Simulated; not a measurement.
## NClO (nitrosyl chloride): the vertical ionisation energy from total energies

NClO has 3 atoms, charge 0, and is taken as a singlet. As SMILES, `O=NCl`. The shape is that of a GFN2-xTB optimisation.

```xyz
3

O     0.9954   -0.3260    0.5127
N     0.0059   -0.5514   -0.0561
Cl   -1.0013    0.8774   -0.4566
```

Both states at this one shape; open shells run unrestricted unless said. 1 Eh = 27.2114 eV.

```
         level  program  singlet NClO (Eh)  doublet NClO+ (Eh)
    PBE/STO-3G  unnamed        -582.997881         -582.643241
wB97M-V/STO-3G  unnamed        -583.372573         -583.012850
```

**Question.** Work out the vertical ionisation energy at each level.

**Answer.** 
1. PBE/STO-3G: -582.643241 − (-582.997881) = 0.354640 Eh = 9.65 eV.
2. wB97M-V/STO-3G: -583.012850 − (-583.372573) = 0.359723 Eh = 9.79 eV.

No measured value is set beside it here; the levels span 9.65 to 9.79 eV. Minimal sets are far from the basis-set limit.

Timing: 4 timed runs behind this (inputs of 3 atoms) needed 0.87 to 23 s of wall time each, on one thread of Arm Neoverse V1. The hosts were shared, and the program was a development build.
